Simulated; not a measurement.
Chalcopyrite AgAlS₂ was calculated with PBE-D4 (PAW).

The run printed, among other lines:

```
Relaxation: its limit of steps is 80 (relax.max_steps)
Crystal: 8 atoms, lattice volume = 163.179 Å³
Basis set: ecut = 520 eV, 4395 PW (Γ), exchange–correlation on 100×100×100 points (8 copies of the dense FFT grid, shifted against one another)
Bands: 42, of which v1, the nominal top of the filled ones, is band 34 counted from 1 (33 counted from 0)
Symmetry: 8 space group operations
Space group: I-42d (ITA 122), of the structure as read, at distance tolerance 5.5e-5 Å
k-points: 59 of 512 (time reversal used)
Functional: x = pbe(κ = 0.804, μ = 0.2195149727645171), c = pbe(β = 0.06672455060314922)
SCF iter   1: F=—  HF=-19873.191395 eV  |F-HF|=—  |Δ(HF+E_count)|=         —  Δρ=8.25e-4  dr2=3.89e-4
SCF iter   2: F=—  HF=-19873.190764 eV  |F-HF|=—  |Δ(HF+E_count)|=   6.31e-4  Δρ=4.16e-4  dr2=8.62e-5
  ...
SCF 1 converged in 6 iterations: F = -19873.191051 eV  dr2 = 1.34e-8
Crystal: 8 atoms, lattice volume = 163.179 Å³
Initial density: handed on by an earlier stage of this run
SCF 2 converged in 4 iterations: F = -19873.191823 eV  dr2 = 1.52e-7
Crystal: 8 atoms, lattice volume = 163.179 Å³
SCF 3 converged in 5 iterations: F = -19873.191908 eV  dr2 = 2.83e-9
Crystal: 8 atoms, lattice volume = 163.179 Å³
SCF iter   5: F=—  HF=-19873.191908 eV  |F-HF|=—  |Δ(HF+E_count)|=   1.90e-9  Δρ=1.35e-7  dr2=2.80e-11
SCF iter   6: F=-19873.191908 eV  HF=-19873.191908 eV  |F-HF|=0.00e0  |Δ(HF+E_count)|=  4.37e-11  Δρ=2.94e-8  dr2=6.69e-13
SCF 4 converged in 6 iterations: F = -19873.191908 eV  dr2 = 6.69e-13
SCF converged after 6 iterations
Free energy (F): -19873.191908 eV
Internal energy: -19873.191908 eV  (E = F + TS)
E sigma→0 (E₀):  -19873.191908 eV
Fermi energy:    7.993100 eV
--- Forces (eV/Å), atoms counted from 1 ---
  atom   1  Al     0.00000000    -0.00000000     0.00000000
  atom   2  Al     0.00000000     0.00000000     0.00000000
  atom   3  Ag     0.00000000     0.00000000    -0.00000000
  atom   4  Ag     0.00000000    -0.00000000     0.00000000
  atom   5  S     -0.00058359    -0.00000000    -0.00000000
  atom   6  S      0.00000000     0.00058359    -0.00000000
  atom   7  S      0.00058359     0.00000000     0.00000000
  atom   8  S      0.00000000    -0.00058359     0.00000000
--- Stress (GPa, compression-positive) ---
        1.522877      -0.000000       0.000000
       -0.000000       1.522877      -0.000000
        0.000000       0.000000       1.514425
  P = ⅓ Tr σ = 1.5201 GPa (15.201 kbar)
```

Write an input file that could have produced this run (the log leaves some choices open).

Several could match; the one computed here: 
Input:
```yaml
crystal:
  lattice:
    - [-2.8201084078, 2.8201084078, 5.1294647389]
    - [2.8201084078, -2.8201084078, 5.1294647389]
    - [2.8201084078, 2.8201084078, -5.1294647389]
  atoms:
    - { symbol: Al, position: [0.5, 0.5, 0.0] }
    - { symbol: Al, position: [0.25, 0.75, 0.5] }
    - { symbol: Ag, position: [0.0, 0.0, 0.0] }
    - { symbol: Ag, position: [0.75, 0.25, 0.5] }
    - { symbol: S, position: [0.875, 0.8336479762, 0.4586479762] }
    - { symbol: S, position: [0.1663520238, 0.625, 0.0413520238] }
    - { symbol: S, position: [0.375, 0.4163520238, 0.5413520238] }
    - { symbol: S, position: [0.5836479762, 0.125, 0.9586479762] }
basis:
  ecutwfc: 520
  ecutrho_ratio: 4
  xc_grid: 2
kpoints:
  mp_grid: { grid: [8, 8, 8] }
hamiltonian:
  xc: pbe
  dispersion: d4
  pseudopotentials: { kind: paw }
scf:
  occupations: { method: fermi_dirac, width: 0.01 }
output:
  forces: true
  stress: true
  eigenvalues: true
relax:
  f_tol: 0.004
  escape_saddle: false
  max_steps: 80
  cell: { stress_tol: 0.02, fix: [volume] }
```

The cell is one volume of an energy–volume scan, off the minimum.

Computing time: roughly 2.5 core-minutes.

The program is a first-principles code.
